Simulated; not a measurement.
## Molecular dynamics of C4H5ClO

Input file:

```yaml
crystal:
  periodic: [false, false, false]
  atoms:
    - { symbol: C, position_ang: [-0.48922, -1.29295, -0.727122] }
    - { symbol: C, position_ang: [-0.116641, -0.129269, -0.131956] }
    - { symbol: C, position_ang: [1.041511, -0.020089, 0.863754] }
    - { symbol: C, position_ang: [-0.924648, 1.113804, -0.504733] }
    - { symbol: O, position_ang: [-1.873948, 1.193163, -1.310009] }
    - { symbol: Cl, position_ang: [-0.33328, 2.663572, 0.425264] }
    - { symbol: H, position_ang: [0.034823, -2.241545, -0.519121] }
    - { symbol: H, position_ang: [-1.332926, -1.322616, -1.439294] }
    - { symbol: H, position_ang: [0.679026, 0.350238, 1.843261] }
    - { symbol: H, position_ang: [1.803291, 0.696565, 0.49778] }
    - { symbol: H, position_ang: [1.512013, -1.010874, 1.002165] }
magnetization:
  spin_polarized: true
basis:
  gaussian: { orbitals: STO-3G }
hamiltonian:
  xc: pbe
md:
  timestep: 2.0
  n_steps: 73
  ensemble: nvt_nose_hoover
  temperature: 400.0
  initial_velocities: maxwell_boltzmann
  seed: 761602
  nose_hoover: { tau: 100.0, chain_length: 5 }
```

Command:

```bash
$ dft run input.yaml --threads 1 --pin off --max-ram 2048MiB --backend cpu --events-out ev --progress --plain --runs-dir out
```

It starts from a relaxed structure.

Output, in part (step lines, the closing report, with atoms numbered from 0):

```
md step     0: t =     0.00 fs  T =   400.0 K  F+E_penalty+E_count = -18569.67288498 eV  E_kin = 0.465336 eV  conserved = -18569.20754899 eV  (28 SCF iters)
md step     1: t =     2.00 fs  T =   240.4 K  F+E_penalty+E_count = -18569.40709415 eV  E_kin = 0.279670 eV  conserved = -18569.12743553 eV  (32 SCF iters)
md step     2: t =     4.00 fs  T =   235.6 K  F+E_penalty+E_count = -18569.42604171 eV  E_kin = 0.274135 eV  conserved = -18569.15200641 eV  (32 SCF iters)
md step     3: t =     6.00 fs  T =   203.9 K  F+E_penalty+E_count = -18569.41394420 eV  E_kin = 0.237204 eV  conserved = -18569.17700588 eV  (31 SCF iters)
md step     4: t =     8.00 fs  T =   173.9 K  F+E_penalty+E_count = -18569.33397517 eV  E_kin = 0.202271 eV  conserved = -18569.13219863 eV  (31 SCF iters)
md step     5: t =    10.00 fs  T =   270.5 K  F+E_penalty+E_count = -18569.48896948 eV  E_kin = 0.314685 eV  conserved = -18569.17516408 eV  (31 SCF iters)
md step     6: t =    12.00 fs  T =   138.4 K  F+E_penalty+E_count = -18569.27107895 eV  E_kin = 0.160990 eV  conserved = -18569.11138766 eV  (31 SCF iters)
md step     7: t =    14.00 fs  T =   252.0 K  F+E_penalty+E_count = -18569.46921222 eV  E_kin = 0.293197 eV  conserved = -18569.17783268 eV  (32 SCF iters)
md step     8: t =    16.00 fs  T =   170.7 K  F+E_penalty+E_count = -18569.30706821 eV  E_kin = 0.198533 eV  conserved = -18569.11099041 eV  (31 SCF iters)
md step     9: t =    18.00 fs  T =   233.3 K  F+E_penalty+E_count = -18569.44851193 eV  E_kin = 0.271386 eV  conserved = -18569.18029860 eV  (31 SCF iters)
md step    10: t =    20.00 fs  T =   207.1 K  F+E_penalty+E_count = -18569.39336775 eV  E_kin = 0.240945 eV  conserved = -18569.15646701 eV  (31 SCF iters)
md step    11: t =    22.00 fs  T =   146.6 K  F+E_penalty+E_count = -18569.29631744 eV  E_kin = 0.170566 eV  conserved = -18569.13057652 eV  (31 SCF iters)
md step    12: t =    24.00 fs  T =   220.7 K  F+E_penalty+E_count = -18569.44411404 eV  E_kin = 0.256724 eV  conserved = -18569.19313972 eV  (31 SCF iters)
md step    13: t =    26.00 fs  T =   138.1 K  F+E_penalty+E_count = -18569.26963634 eV  E_kin = 0.160629 eV  conserved = -18569.11573756 eV  (31 SCF iters)
md step    14: t =    28.00 fs  T =   226.9 K  F+E_penalty+E_count = -18569.42868123 eV  E_kin = 0.263928 eV  conserved = -18569.17259863 eV  (31 SCF iters)
md step    15: t =    30.00 fs  T =   173.6 K  F+E_penalty+E_count = -18569.32721169 eV  E_kin = 0.201912 eV  conserved = -18569.13445479 eV  (32 SCF iters)
md step    16: t =    32.00 fs  T =   203.1 K  F+E_penalty+E_count = -18569.37011667 eV  E_kin = 0.236287 eV  conserved = -18569.14432183 eV  (31 SCF iters)
md step    17: t =    34.00 fs  T =   238.2 K  F+E_penalty+E_count = -18569.42628978 eV  E_kin = 0.277146 eV  conserved = -18569.16131250 eV  (30 SCF iters)
md step    18: t =    36.00 fs  T =   175.0 K  F+E_penalty+E_count = -18569.32687973 eV  E_kin = 0.203610 eV  conserved = -18569.13709556 eV  (31 SCF iters)
md step    19: t =    38.00 fs  T =   212.3 K  F+E_penalty+E_count = -18569.40675985 eV  E_kin = 0.247017 eV  conserved = -18569.17523193 eV  (32 SCF iters)
md step    20: t =    40.00 fs  T =   158.9 K  F+E_penalty+E_count = -18569.30075371 eV  E_kin = 0.184817 eV  conserved = -18569.13311021 eV  (31 SCF iters)
md step    21: t =    42.00 fs  T =   226.6 K  F+E_penalty+E_count = -18569.40381962 eV  E_kin = 0.263629 eV  conserved = -18569.15923138 eV  (31 SCF iters)
md step    22: t =    44.00 fs  T =   275.1 K  F+E_penalty+E_count = -18569.46530431 eV  E_kin = 0.320005 eV  conserved = -18569.16688361 eV  (30 SCF iters)
md step    23: t =    46.00 fs  T =   234.0 K  F+E_penalty+E_count = -18569.37341912 eV  E_kin = 0.272271 eV  conserved = -18569.12540637 eV  (32 SCF iters)
md step    24: t =    48.00 fs  T =   238.4 K  F+E_penalty+E_count = -18569.41571398 eV  E_kin = 0.277286 eV  conserved = -18569.16527031 eV  (31 SCF iters)
md step    25: t =    50.00 fs  T =   144.1 K  F+E_penalty+E_count = -18569.25980195 eV  E_kin = 0.167626 eV  conserved = -18569.12119420 eV  (32 SCF iters)
md step    26: t =    52.00 fs  T =   218.1 K  F+E_penalty+E_count = -18569.37693840 eV  E_kin = 0.253717 eV  conserved = -18569.15441824 eV  (32 SCF iters)
md step    27: t =    54.00 fs  T =   203.3 K  F+E_penalty+E_count = -18569.35134125 eV  E_kin = 0.236458 eV  conserved = -18569.14871781 eV  (32 SCF iters)
md step    28: t =    56.00 fs  T =   211.7 K  F+E_penalty+E_count = -18569.36570338 eV  E_kin = 0.246326 eV  conserved = -18569.15591563 eV  (32 SCF iters)
md step    29: t =    58.00 fs  T =   212.4 K  F+E_penalty+E_count = -18569.36427724 eV  E_kin = 0.247137 eV  conserved = -18569.15654714 eV  (32 SCF iters)
md step    30: t =    60.00 fs  T =   148.6 K  F+E_penalty+E_count = -18569.25707787 eV  E_kin = 0.172844 eV  conserved = -18569.12617052 eV  (32 SCF iters)
md step    31: t =    62.00 fs  T =   239.6 K  F+E_penalty+E_count = -18569.41372036 eV  E_kin = 0.278780 eV  conserved = -18569.17971751 eV  (32 SCF iters)
md step    32: t =    64.00 fs  T =   180.3 K  F+E_penalty+E_count = -18569.26726157 eV  E_kin = 0.209730 eV  conserved = -18569.10547073 eV  (32 SCF iters)
md step    33: t =    66.00 fs  T =   244.9 K  F+E_penalty+E_count = -18569.39436604 eV  E_kin = 0.284882 eV  conserved = -18569.16073605 eV  (32 SCF iters)
md step    34: t =    68.00 fs  T =   183.3 K  F+E_penalty+E_count = -18569.28248172 eV  E_kin = 0.213201 eV  conserved = -18569.12395274 eV  (32 SCF iters)
md step    35: t =    70.00 fs  T =   211.2 K  F+E_penalty+E_count = -18569.31883703 eV  E_kin = 0.245654 eV  conserved = -18569.13110389 eV  (31 SCF iters)
md step    36: t =    72.00 fs  T =   234.4 K  F+E_penalty+E_count = -18569.36675114 eV  E_kin = 0.272693 eV  conserved = -18569.15574334 eV  (30 SCF iters)
md step    37: t =    74.00 fs  T =   204.3 K  F+E_penalty+E_count = -18569.31100996 eV  E_kin = 0.237677 eV  conserved = -18569.13880485 eV  (31 SCF iters)
md step    38: t =    76.00 fs  T =   248.4 K  F+E_penalty+E_count = -18569.38125673 eV  E_kin = 0.288990 eV  conserved = -18569.16173369 eV  (32 SCF iters)
md step    39: t =    78.00 fs  T =   168.0 K  F+E_penalty+E_count = -18569.24122076 eV  E_kin = 0.195485 eV  conserved = -18569.11894196 eV  (31 SCF iters)
md step    40: t =    80.00 fs  T =   222.8 K  F+E_penalty+E_count = -18569.34634898 eV  E_kin = 0.259167 eV  conserved = -18569.16397705 eV  (31 SCF iters)
md step    41: t =    82.00 fs  T =   176.3 K  F+E_penalty+E_count = -18569.22494146 eV  E_kin = 0.205084 eV  conserved = -18569.10037917 eV  (32 SCF iters)
md step    42: t =    84.00 fs  T =   226.0 K  F+E_penalty+E_count = -18569.31974192 eV  E_kin = 0.262953 eV  conserved = -18569.14113480 eV  (31 SCF iters)
md step    43: t =    86.00 fs  T =   242.7 K  F+E_penalty+E_count = -18569.33578245 eV  E_kin = 0.282325 eV  conserved = -18569.14231085 eV  (31 SCF iters)
md step    44: t =    88.00 fs  T =   266.8 K  F+E_penalty+E_count = -18569.34482219 eV  E_kin = 0.310373 eV  conserved = -18569.12823772 eV  (31 SCF iters)
md step    45: t =    90.00 fs  T =   279.8 K  F+E_penalty+E_count = -18569.38811137 eV  E_kin = 0.325496 eV  conserved = -18569.16171396 eV  (32 SCF iters)
md step    46: t =    92.00 fs  T =   220.4 K  F+E_penalty+E_count = -18569.29315503 eV  E_kin = 0.256398 eV  conserved = -18569.14071823 eV  (32 SCF iters)
md step    47: t =    94.00 fs  T =   190.2 K  F+E_penalty+E_count = -18569.22864205 eV  E_kin = 0.221255 eV  conserved = -18569.11535597 eV  (32 SCF iters)
md step    48: t =    96.00 fs  T =   159.0 K  F+E_penalty+E_count = -18569.19057983 eV  E_kin = 0.184982 eV  conserved = -18569.11699581 eV  (32 SCF iters)
md step    49: t =    98.00 fs  T =   207.5 K  F+E_penalty+E_count = -18569.25692669 eV  E_kin = 0.241372 eV  conserved = -18569.13057155 eV  (32 SCF iters)
md step    50: t =   100.00 fs  T =   200.0 K  F+E_penalty+E_count = -18569.20740608 eV  E_kin = 0.232693 eV  conserved = -18569.09375909 eV  (32 SCF iters)
md step    51: t =   102.00 fs  T =   265.2 K  F+E_penalty+E_count = -18569.35338511 eV  E_kin = 0.308565 eV  conserved = -18569.16845111 eV  (31 SCF iters)
md step    52: t =   104.00 fs  T =   244.4 K  F+E_penalty+E_count = -18569.28328475 eV  E_kin = 0.284279 eV  conserved = -18569.12761315 eV  (31 SCF iters)
md step    53: t =   106.00 fs  T =   286.7 K  F+E_penalty+E_count = -18569.33951055 eV  E_kin = 0.333581 eV  conserved = -18569.13965962 eV  (30 SCF iters)
md step    54: t =   108.00 fs  T =   280.9 K  F+E_penalty+E_count = -18569.33980863 eV  E_kin = 0.326737 eV  conserved = -18569.15218714 eV  (31 SCF iters)
md step    55: t =   110.00 fs  T =   263.8 K  F+E_penalty+E_count = -18569.27779798 eV  E_kin = 0.306852 eV  conserved = -18569.11513327 eV  (31 SCF iters)
md step    56: t =   112.00 fs  T =   264.8 K  F+E_penalty+E_count = -18569.28452116 eV  E_kin = 0.308003 eV  conserved = -18569.12553409 eV  (30 SCF iters)
md step    57: t =   114.00 fs  T =   212.6 K  F+E_penalty+E_count = -18569.20862463 eV  E_kin = 0.247338 eV  conserved = -18569.11458305 eV  (32 SCF iters)
md step    58: t =   116.00 fs  T =   259.0 K  F+E_penalty+E_count = -18569.27350254 eV  E_kin = 0.301299 eV  conserved = -18569.12964911 eV  (31 SCF iters)
md step    59: t =   118.00 fs  T =   202.3 K  F+E_penalty+E_count = -18569.18438139 eV  E_kin = 0.235322 eV  conserved = -18569.11048580 eV  (31 SCF iters)
md step    60: t =   120.00 fs  T =   252.7 K  F+E_penalty+E_count = -18569.27801664 eV  E_kin = 0.293988 eV  conserved = -18569.14929897 eV  (32 SCF iters)
md step    61: t =   122.00 fs  T =   246.1 K  F+E_penalty+E_count = -18569.24382539 eV  E_kin = 0.286355 eV  conserved = -18569.12685912 eV  (31 SCF iters)
md step    62: t =   124.00 fs  T =   228.1 K  F+E_penalty+E_count = -18569.22147657 eV  E_kin = 0.265376 eV  conserved = -18569.12930762 eV  (32 SCF iters)
md step    63: t =   126.00 fs  T =   242.6 K  F+E_penalty+E_count = -18569.24751179 eV  E_kin = 0.282191 eV  conserved = -18569.14222138 eV  (31 SCF iters)
md step    64: t =   128.00 fs  T =   189.4 K  F+E_penalty+E_count = -18569.14194097 eV  E_kin = 0.220328 eV  conserved = -18569.10182135 eV  (32 SCF iters)
md step    65: t =   130.00 fs  T =   281.1 K  F+E_penalty+E_count = -18569.27676702 eV  E_kin = 0.327064 eV  conserved = -18569.13342369 eV  (31 SCF iters)
md step    66: t =   132.00 fs  T =   284.4 K  F+E_penalty+E_count = -18569.24364191 eV  E_kin = 0.330884 eV  conserved = -18569.10057051 eV  (32 SCF iters)
md step    67: t =   134.00 fs  T =   309.8 K  F+E_penalty+E_count = -18569.29801779 eV  E_kin = 0.360368 eV  conserved = -18569.12960629 eV  (31 SCF iters)
md step    68: t =   136.00 fs  T =   287.4 K  F+E_penalty+E_count = -18569.26134698 eV  E_kin = 0.334352 eV  conserved = -18569.12296123 eV  (31 SCF iters)
md step    69: t =   138.00 fs  T =   217.3 K  F+E_penalty+E_count = -18569.15629473 eV  E_kin = 0.252784 eV  conserved = -18569.10275196 eV  (32 SCF iters)
md step    70: t =   140.00 fs  T =   284.9 K  F+E_penalty+E_count = -18569.29687506 eV  E_kin = 0.331464 eV  conserved = -18569.16781686 eV  (31 SCF iters)
md step    71: t =   142.00 fs  T =   238.3 K  F+E_penalty+E_count = -18569.16017760 eV  E_kin = 0.277184 eV  conserved = -18569.08859768 eV  (32 SCF iters)
md step    72: t =   144.00 fs  T =   315.6 K  F+E_penalty+E_count = -18569.29489417 eV  E_kin = 0.367171 eV  conserved = -18569.13660907 eV  (32 SCF iters)
md step    73: t =   146.00 fs  T =   298.3 K  F+E_penalty+E_count = -18569.25869315 eV  E_kin = 0.346994 eV  conserved = -18569.12409617 eV  (30 SCF iters)
Total energy: -18569.25871573 eV, -682.4076711076 hartree
Atom 0 at    -0.533249    -1.322579    -0.655322 Å, force     1.628167     0.729350     0.750915 eV/Å
Atom 1 at    -0.107324    -0.128329    -0.143381 Å, force     0.460223    -0.315169    -0.384706 eV/Å
Atom 2 at     1.107757    -0.019729     0.794633 Å, force     0.252799     0.730059     0.764822 eV/Å
Atom 3 at    -0.884795     1.115883    -0.554790 Å, force    -2.108245     0.314568    -0.880725 eV/Å
Atom 4 at    -1.855291     1.201593    -1.385326 Å, force     2.047874    -0.091557     1.547260 eV/Å
Atom 5 at    -0.366273     2.668890     0.481471 Å, force    -0.202882    -0.239507    -0.422369 eV/Å
Atom 6 at     0.054036    -2.252632    -0.568993 Å, force    -0.164734    -0.018946     0.349876 eV/Å
Atom 7 at    -1.409734    -1.331203    -1.248076 Å, force    -1.659857    -0.237090    -1.281441 eV/Å
Atom 8 at     1.000094     1.001897     1.343570 Å, force     0.589583    -1.672438    -0.948219 eV/Å
Atom 9 at     2.124289    -0.103093     0.225324 Å, force    -1.723188     0.086142     1.128478 eV/Å
Atom 10 at     0.941094    -0.851242     1.552357 Å, force     0.880259     0.714588    -0.623891 eV/Å
Dipole moment:     0.163083    -0.635857    -0.053765 e Å
```

The run went to its last step. The conserved energy wandered by up to 10.8 meV per atom (net 7.6 meV per atom), which is poor conservation. The mean temperature of the second half is 39 % below the set value. A step of 2 fs is long for free X–H stretches (periods near 10 fs) and can bias their spread and the temperature. A run of 0.15 ps of so small a system gives no equilibrium averages. Limits of this set-up: minimal basis.

The same pairs are bonded in the first frame and the last. Pairs count as bonded within 1.25 times the sum of covalent radii (0.12 Å more for H–H).

Last frame:

```xyz
11
Properties=species:S:1:pos:R:3
C -0.533 -1.323 -0.655
C -0.107 -0.128 -0.143
C 1.108 -0.020 0.795
C -0.885 1.116 -0.555
O -1.855 1.202 -1.385
Cl -0.366 2.669 0.481
H 0.054 -2.253 -0.569
H -1.410 -1.331 -1.248
H 1.000 1.002 1.344
H 2.124 -0.103 0.225
H 0.941 -0.851 1.552
```

Run time: 5 min on 1 CPU thread of a shared host.
